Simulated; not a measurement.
`CC(C)C=O` → `C=C(C)CO`  (isomerisation)

Calculated with an electronic-structure code (gas phase, PBE0-D4/def2-TZVP geometries, no zero-point term in ΔE). CCSD(T)/CBS is the MP2 limit (def2-TZVPP, def2-QZVPP) plus CCSD(T) − MP2 in def2-TZVPP, frozen cores. Functionals use def2-TZVPP. B3LYP here is the variant with VWN-RPA as its local correlation; programs differ in this. One conformer a species, not always the lowest.

| level | ΔE (kcal/mol) | difference from CCSD(T)/CBS |
| --- | --- | --- |
| PBE-D4 | 12.4 | 1.2 |
| r2SCAN-D4 | 12.6 | 1.4 |
| PBE0-D4 | 12.1 | 0.9 |
| B3LYP-D4 | 11.8 | 0.6 |
| ωB97X-V | 13.5 | 2.3 |
| ωB97M-V | 12.2 | 1.0 |
| B2PLYP | 12.4 | 1.2 |
| PBE | 12.4 | 1.2 |
| r2SCAN | 12.7 | 1.5 |
| PBE0 | 12.1 | 0.9 |
| B3LYP | 11.8 | 0.6 |
| HF/def2-TZVPP | 13.2 | 2.0 |
| MP2/def2-TZVPP | 12.6 | 1.4 |
| SCS-MP2/def2-TZVPP | 13.0 | 1.8 |
| CCSD/def2-TZVPP | 12.2 | 1.0 |
| CCSD(T)/def2-TZVPP | 12.2 | 1.0 |
| HF/def2-QZVPP | 13.1 | 1.9 |
| MP2/def2-QZVPP | 12.0 | 0.8 |
| SCS-MP2/def2-QZVPP | 12.4 | 1.2 |
| HF/CBS(def2) | 13.1 | 1.9 |
| MP2/CBS(def2) | 11.6 | 0.4 |
| CCSD/CBS(def2) | 11.2 | 0.0 |
| CCSD(T)/CBS | 11.2 | 0 |

Largest T1 diagnostic among the species: 0.012.

CCSD(T)/CBS has its own doubt, a few kJ/mol and more with outer-core shells, so smaller differences from it don't rank the levels.

Wall-clock times of runs on species here (13 atoms): PBE-D4/def2-TZVPP single point (2 runs), 2 to 2.7 s each; r2SCAN-D4/def2-TZVPP single point (2 runs), 3.3 to 4.9 s each; MP2/def2-QZVPP single point (2 runs), 20 to 31 s each; CCSD(T)/def2-TZVPP single point (2 runs), 1.7 to 3.6 min each. They ran on 4 threads of Arm Neoverse V1 or Intel Xeon Platinum 8375C. The hosts were shared, and the program was a development build.
